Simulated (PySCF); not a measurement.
Donors bound to B(Cl)3. Gas-phase values, no solvent. One relaxed conformer stands for each flexible species; it need not be the lowest. Strings in code marks are SMILES. All members: neutral, multiplicity 1. Level: B3LYP-D3(BJ)/def2-TZVP // B3LYP-D3(BJ)/def2-SVP (PySCF), beside PBE-D3(BJ)/def2-TZVP // B3LYP-D3(BJ)/def2-SVP (PySCF) at the same geometries. B3LYP has the VWN-RPA correlation part, as in Gaussian.  Orbital energies are measured against the vacuum level.

```csv
species,"HOMO, PBE (eV)","HOMO, B3LYP-D3(BJ) (eV)"
`ClB(Cl)Cl`,-7.67,-8.82
[B(Cl)3(O(CH3)2)],-6.66,-7.76
[B(Cl)3(NH3)],-6.65,withheld
[B(Cl)3(N(CH3)3)],-6.47,-7.57
[B(Cl)3(pyridine)],-6.35,-7.44
[B(Cl)3(CH3CN)],-6.32,-7.42
`CO`,-6.17,-7.65
`c1ccncc1`,-5.84,-7.16
```

Q: Fit y = a + b·x, y being the HOMO at the first level, to the 7 complete rows by least squares, with x = the PBE value in eV. Give a, b and the rms residual, and predict the withheld value.

A: Means of the 7 rows: x̄ = -6.4971, ȳ = -7.6886 eV. Σ(x − x̄)² = 1.9947 and Σ(x − x̄)(y − ȳ) = 1.786, so b = 0.895 and a = ȳ − b·x̄ = -1.874 eV. The rms residual is 0.128 eV. At x = -6.65 the line gives -7.83 eV. The run for [B(Cl)3(NH3)] gave -7.77 eV, so the line is off by 0.06 eV, within twice the rms residual.

Codes: PySCF.
